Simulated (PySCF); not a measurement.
**Assigning NMR signals**

Geometry:
| atom | x (Å) | y (Å) | z (Å) |
| --- | --- | --- | --- |
| C1 | 1.846 | 0.017 | 0.241 |
| N2 | 0.422 | 0.005 | 0.077 |
| C3 | -0.360 | -1.104 | 0.023 |
| C4 | -1.656 | -0.718 | -0.188 |
| C5 | -1.657 | 0.687 | -0.271 |
| C6 | -0.363 | 1.099 | -0.107 |
| H7 | 2.156 | 0.941 | 0.729 |
| H8 | 2.357 | -0.055 | -0.725 |
| H9 | 2.155 | -0.827 | 0.859 |
| H10 | 0.060 | -2.084 | 0.143 |
| H11 | -2.507 | -1.364 | -0.269 |
| H12 | -2.511 | 1.317 | -0.428 |
| H13 | 0.054 | 2.088 | -0.103 |

Single conformer, relativity neglected, in vacuum, fast rotation and ring inversion assumed for equivalent nuclei. Geometry: GFN2-xTB; spin–spin couplings from B3LYP/pcJ-1 (spin–dipole term only in couplings to heteroatoms); GIAO PBE0/pcSseg-1 shieldings; PySCF 2.14.

Shifts are taken against calculated references (same method and geometry level): 13C, 1H against TMS.

Question: Assign these signals to the numbered atoms. 13C{1H} NMR (computed): δ 123.8, 114.5, 36.8.

Answer: 
| δ (ppm) | atoms | environment | reason |
| --- | --- | --- | --- |
| 123.8 | C3/C6 | aromatic CH next to a ring nitrogen | – |
| 114.5 | C4/C5 | aromatic CH | – |
| 36.8 | C1 | methyl carbon bonded to N | pulled downfield by the heteroatom |

Question: Assign these signals to the numbered atoms. 1H NMR (600 MHz, computed): δ 6.54 (m, 2H), 6.35 (m, 2H), 3.75 (s, 3H).

Answer: 
```tsv
δ (ppm)	atoms	environment	reason
6.54	H10/H13	hydrogen on an aromatic CH next to a ring nitrogen	aromatic region
6.35	H11/H12	hydrogen on an aromatic CH	ring-current deshielding
3.75	H7/H8/H9	hydrogen on a methyl carbon bonded to N	its carbon carries N, which withdraws density
```

Multiplet labels drop couplings under 1 Hz and merge nearly equal ones. Couplings among chemically equivalent protons are left out too, so labels in AA′BB′ or AA′XX′ sets are apparent multiplicities. Unscaled 3J(H,H) at this level run about 10 % above measured values. Shifts are as computed. Against solution values, carbons near 30 ppm lie about +3 ppm off and those near 130 ppm about +5 ppm. Of 1211 compounds with measured shifts, 218 miss one by over three times the rms of a fit or turn the order of signals round; such compounds aren't used in these exercises.

Wall times with 13 atoms in the input: PBE0/pcSseg-1 NMR shielding, 12 s; B3LYP/pcJ-1 indirect spin-spin coupling, 30 s. They ran on one thread (processor not recorded). The times give a sense of scale, and aren't a controlled comparison.
